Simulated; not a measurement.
One start relaxed at several levels (unnamed code in def2-TZVP; correlated levels with the program's default frozen cores; the program runs unrestricted): [fluoromethane]+, multiplicity 2.

```xyz
5

C     -0.0573     0.0166     0.0097
F      1.2270    -0.1778    -0.1568
H     -0.3254    -0.1485     1.0671
H     -0.2660     1.0387    -0.2916
H     -0.5782    -0.7291    -0.6284
```
Charge +1, spin multiplicity 2.

CCSD(T) started from a stationary point reached with PBE0/def2-TZVP. Bonds are judged by distance (1.2 times the sum of covalent radii, 1.32 for bridging hydrogen, 1.5 where pieces are held stiffly; atoms across a flat four-ring of two O, N, S or halogen bridges, and doubly bridged s-block atoms, are not joined).

The multiplicity alone is fixed; the levels may sit in different spatial states.

```tsv
level	first stationary point	lowering from it (kcal/mol)	final structure	point group	C–F bonds (Å)	C–H bonds (Å)	lowest mode (cm⁻¹)	rough cost (core-s, shared machine)
PBE	minimum	0.0	same bonds	Cs	1.300	1.096 to 1.177	748	40
r2SCAN	minimum	0.0	same bonds	Cs	1.287	1.088 to 1.172	747	70
B3LYP (VWN5)	minimum	0.0	same bonds	Cs	1.287	1.088 to 1.172	765	50
PBE0	minimum	0.0	same bonds	Cs	1.276	1.089 to 1.173	791	50
CCSD(T)	minimum	0.0	same bonds	Cs	___	___	791	1000 (from a pre-relaxed start)
```

Problem. Estimate the withheld CCSD(T) entries.

Solution. 
- CCSD(T), C–F bonds (Å): 1.281
- CCSD(T), C–H bonds (Å): 1.089 to 1.177

No other multiplicity that converged ends lower.
PBE, r2SCAN, B3LYP (VWN5), PBE0: At the end point <S²> = 0.75.
CCSD(T): At the end point <S²> of the reference = 0.76.
